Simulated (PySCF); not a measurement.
## TDDFT excited states: C3H6N2

C3H6N2.
Numbering: `[CH3:1][N:2]([CH3:3])[C:4]#[N:5]` (hydrogens: H6, H7, H8 on C1; H9, H10, H11 on C3)

Computed, not measured: TDDFT PBE0/def2-SVPD, vertical, gas phase, core orbitals frozen in the response (PySCF). Geometry: PBE0-D3(BJ)/def2-SVP; no solvent, vibrations or thermal averaging.

Q: Predict the UV-vis stick spectrum at this level.

A: 

| state | E (eV) | λ (nm) | f | main configurations (H = HOMO, L = LUMO) |
| --- | --- | --- | --- | --- |
| S1 | 5.96 | 208.0 | 0.0003 | H→L+1 (86%), H→L+3 (12%) |
| S2 | 6.12 | 202.4 | 0.027 | H→L (96%) |
| S3 | 7.21 | 171.9 | 0.0052 | H→L+2 (95%) |
| S4 | 7.53 | 164.7 | 0.0014 | H→L+3 (86%), H→L+1 (13%) |
| S5 | 7.62 | 162.8 | 0.059 | H→L+4 (78%), H-1→L+1 (15%) |
| S6 | 7.95 | 155.9 | 0.024 | H→L+5 (97%) |
| S7 | 8.43 | 147.0 | 0.022 | H-1→L (91%) |
| S8 | 8.51 | 145.8 | 0.047 | H→L+6 (81%) |
| S9 | 8.86 | 140.0 | 0.0048 | H→L+7 (50%), H-1→L+4 (15%), H-3→L+1 (15%) |
| S10 | 8.87 | 139.7 | 0.031 | H→L+8 (55%), H-1→L+1 (16%), H→L+6 (12%) |

Triplets (Tamm–Dancoff): T1 5.56 eV, H→L+1 (80%), H→L+3 (14%); T2 5.91 eV, H→L (78%), H→L+4 (13%); T3 6.18 eV, H→L+4 (28%), H-1→L+1 (21%), H→L+2 (15%); T4 6.56 eV, H-1→L+1 (46%), H→L+4 (18%), H-1→L+3 (16%).

The lowest singlet lies at 5.96 eV (208 nm, ultraviolet) and is dark (f under 0.0005); its leading configuration is HOMO→LUMO+1 (86%). The most intense listed level is S5 at 7.62 eV (163 nm, f = 0.059), 1.66 eV above S1. Löwdin shares by element: HOMO nitrogen 66%, carbon 18% or more (atoms not listed hold the other 15%); LUMO carbon 56%, hydrogen 7% or more (atoms not listed hold the other 36%). Orbital energies (eV): HOMO-3 -10.35, HOMO-2 -9.97, HOMO-1 -9.30, HOMO -7.07, LUMO 0.29, LUMO+1 0.81, LUMO+2 1.42. The listed states span 2.91 eV, and the widest gap between neighbours is 1.09 eV (S2 to S3). Weighted by f, the mean energy of these states is 7.93 eV. No computed singlet lies in the visible range (380 to 750 nm); the lowest, at 208 nm, stands 2.70 eV above its violet end (3.26 eV). The vertical ionisation energy (ΔSCF) is 9.20 eV, 0.32 eV above S10. Only the lowest 10 singlets were computed, as vertical energies without vibronic structure.

The run took 27 s wall (with the writing of density and orbital grids) on Arm Neoverse V2, one thread (shared host), and the process peaked at 0.57 GiB of memory.
